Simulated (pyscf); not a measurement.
`[CH3][SiH]([CH3])[CH3]` + `[H]` [doublet] → `[CH3][Si]([CH3])[CH3]` [doublet] + `[H][H]`, a hydrogen abstraction (doublet surface; H–Si broken, H–H formed). PySCF, gas phase, ωB97X-D3(BJ)/def2-SVP geometries. Energies in kcal/mol from the separated reactants.

Small-basis levels: PySCF, no dispersion term, spherical d functions. AM1 to PM7: differences of heats of formation from MOPAC, which are fitted to 298 K values and so differ in kind from electronic energies by zero-point and thermal terms. GFN2-xTB: tblite, with the spin-polarisation term added for open shells, which plain GFN2-xTB lacks. Open shells are spin-unrestricted. 

| level | barrier | reaction energy |
|---|---|---|
| HF/3-21G | 12.0 | -8.9 |
| SVWN5/6-31G* | -6.0 | -11.3 |
| BP86/6-31G* | -2.4 | -15.9 |
| PBE/6-31G* | -0.1 | -12.3 |
| B3LYP/STO-3G | -1.2 | -15.5 |
| M06-2X/6-31G* | 5.6 | -11.2 |
| GFN2-xTB | 7.4 | +8.1 |
| AM1 | -7.4 | -37.4 |
| PM6 | -15.6 | -34.3 |
| ωB97M-D3(BJ)/def2-TZVP | 4.3 | -8.6 |

Against the last row the barrier runs from -19.9 (PM6) to +7.7 kcal/mol (HF/3-21G). At SVWN5/6-31G*, BP86/6-31G*, PBE/6-31G* (barely), B3LYP/STO-3G, GFN2-xTB, AM1, PM6 this geometry lies under one side, so the entry may be no barrier of that level: it is a single point on another level's saddle. ωB97M-D3(BJ)/def2-TZVP has limits of its own. This is the saddle that the search found; another between the same sides may lie lower. The angle at the transferred H is 180°.
